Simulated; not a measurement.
# Structure relaxation of Ni₃P

Level of theory: DFT PBE, scalar-relativistic, plane waves, PAW. Cutoff 420 eV, Γ-centred k mesh, Gaussian smearing, no spin polarisation in the final step.

The start puts Ni₃P on the A15 structure type (Pm-3n, No. 223), with P in place of Si, Ni in place of Cr, at a guessed volume.

```xyz
8
Lattice="4.4728 0.0000 0.0000 0.0000 4.4728 0.0000 0.0000 0.0000 4.4728" Properties=species:S:1:pos:R:3 pbc="T T T"
Ni    0.0000    2.2364    1.1182
Ni    0.0000    2.2364    3.3546
Ni    1.1182    0.0000    2.2364
Ni    3.3546    0.0000    2.2364
Ni    2.2364    3.3546    0.0000
Ni    2.2364    1.1182    0.0000
P     0.0000    0.0000    0.0000
P     2.2364    2.2364    2.2364
```

Steps on the 4×4×4 mesh (8 atoms). 4 of 4 steps are shown, and the free energy counts from the last. Trial steps that were taken back and renewals of the plane-wave basis can be among the rows.

```csv
step,ΔF (meV/atom),V (Å³/atom),P (GPa)
1,5.2,11.19,-5.20
2,1.1,11.02,-2.52
3,-0.1,10.87,0.15
4,0.0,10.87,0.16
```

A final relaxation ran on a 8×8×8 mesh. The relaxed crystal, Pm-3n (No. 223):

```
Ni P
1.0
     4.42992    0.00000    0.00000
     0.00000    4.42992    0.00000
     0.00000    0.00000    4.42992
Ni P
6 2
Direct
  0.00000 0.50000 0.25000
  0.00000 0.50000 0.75000
  0.25000 0.00000 0.50000
  0.75000 0.00000 0.50000
  0.50000 0.75000 0.00000
  0.50000 0.25000 0.00000
  0.00000 0.00000 0.00000
  0.50000 0.50000 0.50000
```

- Volume per atom: 10.87 Å³
- Density: 7.91 g/cm³
- Energy over the elements: -0.17 eV/atom
- Gap on the 8×8×8 mesh: 0 eV (a metal)

Energies over the elements count from the elements' standard structures at the same level, with no empirical corrections.

The final run used a 8×8×8 mesh on its 8-atom cell and 0.10 eV smearing. The k mesh leaves about 4 meV/atom of noise in metals.

Symmetry constrained the relaxation, so the result can be a saddle point.

Cost: 3 runs of about 1.7 core-minutes in all, on Arm Neoverse N1 (shared hosts).